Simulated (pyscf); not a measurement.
Hydrogen abstraction: •HC=NH + H₂ -> H₂C=NH + H•

Gas phase, doublet surface, charge 0. Bonds broken: H3–H5. Bonds formed: C1–H3. Structures and frequencies: ωB97X-D3(BJ)/def2-SVP in PySCF.

Transition state (Å):

```xyz
6

C     -1.1582     0.0781    -0.2352
N     -0.7596     1.1544     0.2420
H     -0.6166    -1.0789     0.2771
H     -1.9022    -0.1249    -1.0322
H     -0.2248    -1.8462     0.6492
H     -1.1983     1.9843    -0.1782
```

One imaginary mode, 1387i cm⁻¹; descent along it reached the two sides named.

```tsv
bond	change	reactant side (Å)	saddle	product side
H3–H5	breaks	0.761	0.938	3.1
C1–H3	forms	2.9	1.376	1.102
```

The H atoms on C and N are cis at this saddle, while the separated •HC=NH taken as zero is the trans form, so the barriers include the cis–trans difference.

Electronic energies relative to the separated reactants (kJ/mol):

| level | barrier | reaction energy | reverse barrier |
|---|---|---|---|
| ωB97X-D3(BJ)/def2-TZVP | 71.5 | +22.9 | 48.6 |
| PBE/def2-TZVP | 49.2 | +28.5 | 20.7 |
| r²SCAN/def2-TZVP | 56.9 | +38.4 | 18.5 |
| B3LYP-D3(BJ)/def2-TZVP | 63.0 | +38.9 | 24.1 |
| PBE0-D3(BJ)/def2-TZVP | 55.8 | +19.9 | 35.8 |
| M06-2X/def2-TZVP | 76.9 | +23.1 | 53.8 |
| ωB97M-D3(BJ)/def2-TZVP | 71.1 | +23.3 | 47.8 |
| HF/def2-TZVP | 103.6 | +6.6 | 97.0 |

With ωB97M-D3(BJ)/def2-TZVP energies and thermal terms (ideal gas, 1 atm, RRHO with modes under 100 cm⁻¹ raised to 100, one conformer, R ln 2 for chiral ones without a mode under 150 cm⁻¹), in kJ/mol:

```csv
T (K),ΔH‡,ΔG‡,ΔH,ΔG
298,66.9,99.8,+31.7,+37.0
600,64.4,134.5,+29.9,+43.1
900,64.6,169.5,+30.1,+49.8
1200,66.1,204.3,+31.5,+56.1
```

This saddle turned up in a search for another step; its sides and bond changes are read from the two ends of the descent. •HC=NH lies 34.1 kJ/mol over its isomer H₂C=N• (electronic energy, ωB97M-D3(BJ)/def2-TZVP). This is the saddle that the search found; another between the same sides may lie lower. The angle at the transferred H is 178°.
